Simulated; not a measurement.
Born–Oppenheimer molecular dynamics of ClH6Si2 (9 atoms, charge 0, multiplicity 2). It starts at the highest image of a converged band. Of that band: The profile has 3 maxima (images 1, 4, 6) with wells between them (images 3, 5): this band takes more than one step, which may be the mechanism or a detour left from its start path. A vibrational analysis at the climbing image gives one clearly imaginary mode, 600i cm⁻¹: a first-order saddle point.

Theory: UKS revPBE-D4/cc-pVDZ.

| Property | Result |
| --- | --- |
| ensemble | NVE (velocity Verlet) |
| time step | 0.5 fs |
| steps asked | 200 |
| starting velocities drawn for | 100 K |
| seed | 3539 |

First frame:

```xyz
9
Properties=species:S:1:pos:R:3
Si 0.139 -0.051 0.046
Cl -0.302 0.082 2.330
H 1.639 -0.190 -0.046
H -0.288 1.280 -0.524
Si -1.058 -1.896 -0.800
H -0.796 -3.087 0.087
H -2.530 -1.568 -0.785
H -0.636 -2.232 -2.213
H -0.350 0.414 3.920
```

Problem. How far do the bonds stretch over the last three quarters of this one trajectory? (Pairs bonded in most of those frames.)

Solution. 
```
   bond  mean (Å)  spread (Å)  shortest  longest
 Si1–H3     1.512       0.009      1.49     1.53
 Si1–H4     1.513       0.005      1.51     1.52
Si1–Si5     2.351       0.026      2.29     2.38
 Cl2–H9     1.354       0.051      1.29     1.47
 Si5–H6     1.510       0.014      1.49     1.53
 Si5–H7     1.510       0.010      1.49     1.53
 Si5–H8     1.517       0.037      1.46     1.57
```

Mean temperature of the second half: 569 K. The conserved energy stayed within 0.035 meV per atom of its start (net change 0.024 meV per atom), so the integration is sound. The kinetic energy rose, since the run started high on the potential surface and went downhill. It ends in pieces (ClH + H5Si2), so much of that is their flight and rotation, not heat. A run of 0.1 ps of so small a system gives no equilibrium averages.

The run took 9.8 min on 2 threads of Intel(R) Xeon(R) Platinum 8175M CPU @ 2.50GHz (Skylake/Cascade Lake) (shared host), peak memory 0.21 GiB.
